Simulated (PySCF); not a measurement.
**One shape, several levels: CH2F2 (difluoromethane)**

Wanted: a comparison of 6 runs (B3LYP/STO-3G, M06-2X/STO-3G, wB97X-V/STO-3G, UMP2/STO-3G, BCCD(T)/STO-3G, FCI/STO-3G) of CH2F2 (difluoromethane). 

Program for the calculation: PySCF 2.14.0.

8 further runs of the same task are left out: 1 that didn't finish, 7 set aside as unsound or not needed.

**1. The system as given**

CH2F2: 5 atoms, total charge 0, spin state singlet. SMILES: `FCF`. The F1–C2 distance was set to 2.973 Å, away from the relaxed value. At this shape a bond of the SMILES string is far longer than usual.

Bond lengths: C2–F3 1.351 Å, C2–H4 1.093 Å, C2–H5 1.094 Å. Angles: F3–C2–H4 108.8°, F3–C2–H5 108.8°, H4–C2–H5 113.0°.

**2. A single-point energy at B3LYP/STO-3G (run 1)**

File geometry.xyz:

```xyz
5
CH2F2
F     -2.373401     0.440924     1.635035
C      0.010100    -0.016900    -0.082300
F      1.090500    -0.179200     0.713200
H     -0.142700    -0.932900    -0.659500
H      0.165300     0.864200    -0.711100
```

File calc.py:

```python
from pyscf import gto, dft

system = gto.M(
    atom='geometry.xyz',
    max_memory=1860,
    basis='sto-3g',
    spin=0,
    verbose=3,
    charge=0,
)

mf = dft.RKS(system)
mf.xc = 'b3lyp'
mf.conv_tol = 1e-10
mf.grids.level = 5
mf.kernel()
if not mf.converged:
    mf = mf.newton().run(mf.mo_coeff, mf.mo_occ)

etot = mf.e_tot
print('Final energy', etot)
```

The run is started by

```console
$ OMP_NUM_THREADS=1 python calc.py
```

The program printed:

```text
converged SCF energy = -235.321638502069
Final energy -235.3216385020686
```

Wall time 6.3 s (1 thread of Intel Xeon Platinum 8488C (Sapphire Rapids), shared host); peak memory 0.19 GiB.

**3. A single-point energy at M06-2X/STO-3G (run 2)**

geometry.xyz is that of step 2.

File job.py:

```python
from pyscf import gto, dft

system = gto.M(
    atom='geometry.xyz',
    verbose=3,
    basis='sto-3g',
    spin=0,
    max_memory=1860,
)

mf = dft.RKS(system)
mf.xc = 'm06-2x'
mf.conv_tol = 1e-10
mf.grids.level = 5
mf.kernel()
if not mf.converged:
    mf = mf.newton().run(mf.mo_coeff, mf.mo_occ)

e_tot = mf.e_tot
print('E(%s) = %.9f' % ('M06-2X', e_tot))
```

The run is started by

```console
$ OMP_NUM_THREADS=1 python job.py
```

The program printed:

```text
converged SCF energy = -235.295030108807
E(M06-2X) = -235.295030109
```

It took 5.7 s on 1 thread of Intel Xeon Platinum 8488C (Sapphire Rapids), shared host; peak memory 0.19 GiB.

Runs 3 to 4 aren't shown in full; the table further down has their settings and results.

**4. The energy at BCCD(T)/STO-3G (run 5)**

File calc.py:

```python
from pyscf import gto, cc
from pyscf.cc.bccd import bccd_kernel_

mol = gto.M(
    atom=[
    ('F', (-2.373401, 0.440924, 1.635035)),
    ('C', (0.010100, -0.016900, -0.082300)),
    ('F', (1.090500, -0.179200, 0.713200)),
    ('H', (-0.142700, -0.932900, -0.659500)),
    ('H', (0.165300, 0.864200, -0.711100)),
],
    charge=0,
    verbose=4,
    max_memory=1860,
    basis='sto-3g',
    spin=0,
)

mf = mol.RHF()
mf.conv_tol = 1e-10
mf.kernel()
if not mf.converged:
    mf = mf.newton().run(mf.mo_coeff, mf.mo_occ)

mycc = cc.CCSD(mf, frozen=3).run()
mycc = bccd_kernel_(mycc, diis=True)
e_t = mycc.ccsd_t()
e_final = mycc.e_tot + e_t
print('Final energy', e_final)
```

The run is started by

```console
$ OMP_NUM_THREADS=1 python calc.py
```

The program printed:

```text
PySCF version 2.14.0

[INPUT] num. atoms = 5
[INPUT] num. electrons = 26
[INPUT] charge = 0
[INPUT] spin (= nelec alpha-beta = 2S) = 0
[INPUT] symmetry False subgroup None
[INPUT] Mole.unit = angstrom
[INPUT] Symbol           X                Y                Z      unit          X                Y                Z       unit  Magmom
[INPUT]  1 F     -2.373401000000   0.440924000000   1.635035000000 AA   -4.485077873769   0.833225601748   3.089768354078 Bohr   0.0
[INPUT]  2 C      0.010100000000  -0.016900000000  -0.082300000000 AA    0.019086233858  -0.031936371505  -0.155524460052 Bohr   0.0
[INPUT]  3 F      1.090500000000  -0.179200000000   0.713200000000 AA    2.060746338838  -0.338638921522   1.347752672040 Bohr   0.0
[INPUT]  4 H     -0.142700000000  -0.932900000000  -0.659500000000 AA   -0.269663917975  -1.762925501607  -1.246274379151 Bohr   0.0
[INPUT]  5 H      0.165300000000   0.864200000000  -0.711100000000 AA    0.312371728391   1.633101316849  -1.343784247178 Bohr   0.0

[... 27 lines left out ...]
WARN: HOMO 0.177267140394967 == LUMO 0.177273092198701
[... 80 lines left out ...]
converged SCF energy = -234.238785334917
[... 12 lines left out ...]
Init t2, MP2 energy = -234.525616858386  E_corr(MP2) -0.286831523468685
[... 17 lines left out ...]
CCSD converged
[... 31 lines left out ...]
CCSD converged
[... 28 lines left out ...]
CCSD converged
[... 25 lines left out ...]
CCSD converged
[... 22 lines left out ...]
CCSD converged
[... 20 lines left out ...]
CCSD converged
[... 3 lines left out ...]
******** <class 'pyscf.cc.ccsd.CCSD'> ********
CC2 = 0
CCSD nocc = 10, nmo = 14
frozen orbitals 3
max_cycle = 50
direct = 0
conv_tol = 1e-07
conv_tol_normt = 1e-05
diis_space = 6
diis_start_cycle = 0
diis_start_energy_diff = 1e+09
Init E_corr(CCSD) = -0.353220602807275
cycle = 1  E_corr(CCSD) = -0.35322060757895  dE = -4.77167467e-09  norm(t1,t2) = 7.02675e-05
cycle = 2  E_corr(CCSD) = -0.353220537117677  dE = 7.04612727e-08  norm(t1,t2) = 9.99593e-06
CCSD converged
E(CCSD) = -234.5859639318245  E_corr = -0.353220537117677
BCC iter:    5  E:    -234.585963931825  dE:    8.753e-08  |t1|:    1.408e-05

******** <class 'pyscf.cc.ccsd.CCSD'> ********
CC2 = 0
CCSD nocc = 10, nmo = 14
frozen orbitals 3
max_cycle = 50
direct = 0
conv_tol = 1e-07
conv_tol_normt = 1e-05
diis_space = 6
diis_start_cycle = 0
diis_start_energy_diff = 1e+09
Init E_corr(CCSD) = -0.353220528738175
cycle = 1  E_corr(CCSD) = -0.353220519326251  dE = 9.41192463e-09  norm(t1,t2) = 2.09417e-05
cycle = 2  E_corr(CCSD) = -0.353220658009415  dE = -1.38683164e-07  norm(t1,t2) = 4.53762e-06
cycle = 3  E_corr(CCSD) = -0.353220492377436  dE = 1.6563198e-07  norm(t1,t2) = 5.36843e-06
cycle = 4  E_corr(CCSD) = -0.353220540856317  dE = -4.84788816e-08  norm(t1,t2) = 3.73728e-06
CCSD converged
E(CCSD) = -234.5859639731661  E_corr = -0.3532205408563173
BCC iter:    6  E:    -234.585963973166  dE:   -4.134e-08  |t1|:    7.735e-06
CCSD(T) correction = -0.0154207371647422
Final energy -234.60138471033073
```

Run time: 1.8 s. Hardware: 1 thread of Intel Xeon Platinum 8488C (Sapphire Rapids), shared host; peak memory 0.11 GiB.

**5. A single-point energy at FCI/STO-3G (run 6)**

File run.py:

```python
from pyscf import gto, mcscf
from pyscf import fci

mol = gto.M(
    atom='''
F   -2.373401   0.440924   1.635035
C    0.010100  -0.016900  -0.082300
F    1.090500  -0.179200   0.713200
H   -0.142700  -0.932900  -0.659500
H    0.165300   0.864200  -0.711100
''',
    spin=0,
    basis='sto-3g',
    verbose=3,
    max_memory=1860,
    charge=0,
)

hf = mol.RHF()
hf.conv_tol = 1e-10
hf.kernel()
if not hf.converged:
    hf = hf.newton().run(hf.mo_coeff, hf.mo_occ)

cas = mcscf.CASCI(hf, hf.mo_coeff.shape[-1] - 3, (mol.nelec[0] - 3, mol.nelec[1] - 3))  # full CI above the frozen core
cas.fcisolver = fci.direct_spin0.FCI(mol)  # even spin states alone
cas.kernel()
print('<S^2> = %.4f' % cas.fcisolver.spin_square(cas.ci, cas.ncas, cas.nelecas)[0])
e_tot = cas.e_tot
print(f'total energy: {e_tot:.8f} hartree')
```

The run is started by

```console
$ OMP_NUM_THREADS=1 python run.py
```

The program printed:

```text
converged SCF energy = -234.238785334917
CASCI E = -234.597583382405  E(CI) = -86.3896033509498  S^2 = 0.0000000
<S^2> = 0.0000
total energy: -234.59758338 hartree
```

It took 23 s on 1 thread of Intel Xeon Platinum 8488C (Sapphire Rapids), shared host; peak memory 0.33 GiB.

**6. The series**

| run | level | nlc grid | integration grid | energy (Eh) | dipole moment (D) of the reference | HOMO energy (eV) | LUMO energy (eV) | wall time |
| --- | --- | --- | --- | --- | --- | --- | --- | --- |
| 1 | B3LYP/STO-3G | – | 5 | -235.321639 | 2.16 | -3.16 | -1.44 | 6.3 s |
| 2 | M06-2X/STO-3G | – | 5 | -235.295030 | 2.16 | -4.11 | -0.59 | 5.7 s |
| 3 | wB97X-V/STO-3G | 1 | 5 | -235.251138 | 2.20 | -4.98 | 0.65 | 94 s |
| 4 | UMP2/STO-3G | – | – | -234.572173 | 0.89 | -9.42 | 7.54 | 0.75 s |
| 5 | BCCD(T)/STO-3G | – | – | -234.601385 | – | – | – | 1.8 s |
| 6 | FCI/STO-3G | – | – | -234.597583 | 2.32 | -4.85 | 1.23 | 23 s |

**7. Summary of results**

| quantity | value |
| --- | --- |
| run 6: total energy | -234.59758 Eh |
| run 6: dipole moment (Hartree–Fock density) | 2.32 D |
| run 6: HOMO energy (Hartree–Fock orbitals) | -4.85 eV |
| run 6: LUMO energy (Hartree–Fock orbitals) | 1.23 eV |
| run 6: HOMO–LUMO gap (Hartree–Fock orbitals) | 6.09 eV |
| run 6: correlation energy (3 core orbitals frozen) | -358.8 mEh |

**Reading.** Against full CI in this basis: UMP2 +25.4 mEh; BCCD(T) -3.8 mEh. Over runs 1, 2, 3 the dipole moment (its size) runs from 2.16 D (M06-2X/STO-3G) to 2.20 D (wB97X-V/STO-3G). Over runs 1, 2, 3 the HOMO–LUMO gap runs from 1.72 eV (B3LYP/STO-3G) to 5.63 eV (wB97X-V/STO-3G). Totals of different functionals can't be ranked against each other. In runs 1, 2, 3, 4, 5, 6 the basis is minimal, so the values are rough. In runs 1, 2, 3 a closed-shell determinant meets a far-stretched bond, which it describes badly. Spin contamination of the reference: run 4 ⟨S²⟩ = 1.00. Where it is this large, the reference is a mixture of spin states, and values that rest on it are in doubt. All runs together took 2.2 min, the longest 94 s.
